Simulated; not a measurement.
Input (RI-MP2/cc-pVQZ):
A basis named .json is the Basis Set Exchange file of that set.

Input:
```yaml
crystal:
  periodic: [false, false, false]
  atoms:
    - {symbol: C, position_ang: [0.04971801, 0.58373572, -0.00114401]}
    - {symbol: O, position_ang: [0.07409359, -0.58783396, -0.00094961]}
    - {symbol: H, position_ang: [-0.89105678, 1.20025732, 0.01446098]}
basis:
  gaussian:
    orbitals: cc-pVQZ
    fitting: {mean_field: def2-universal-jkfit, correlation: cc-pVQZ-RIFIT.json}
magnetization: {spin_polarized: true, initial_magnetization: 1}
correlation: {method: mp2, electrons: outside_noble_gas}
```

Output:

```
Functional definition: HF
integrals: 0.04 GiB planned
170 factors; integrals over basis functions are off by at most 4.3e0 eV
319 factors; integrals over basis functions are off by at most 6.0e-1 eV
mean field: 0.20 GiB planned
mean field evaluation 1: about -3081.4399 eV, gradient 2.0e1 eV
mean field evaluation 2: about -3082.2024 eV, gradient 1.6e1 eV
mean field evaluation 4: about -3083.0837 eV, gradient 5.7e-1 eV
mean field evaluation 8: about -3083.0966 eV, gradient 1.8e-4 eV
mean field -3083.09659998 eV, -113.3017102512 hartree, gradient 2.7e-6 eV, S^2 0.765654; 0 other end points of the search recorded, 0 dependent functions left out
2 core orbitals not correlated
reference -3083.09659998 eV, -113.3017102512 hartree; 6, 5 occupied and 132, 133 virtual orbitals, 319 factors
second order -10.71886378 eV of doubles, -0.00000000 eV of singles
Total energy: -3093.81546375 eV, -113.6956212295 hartree
```

It need not be the lowest isomer of its formula.
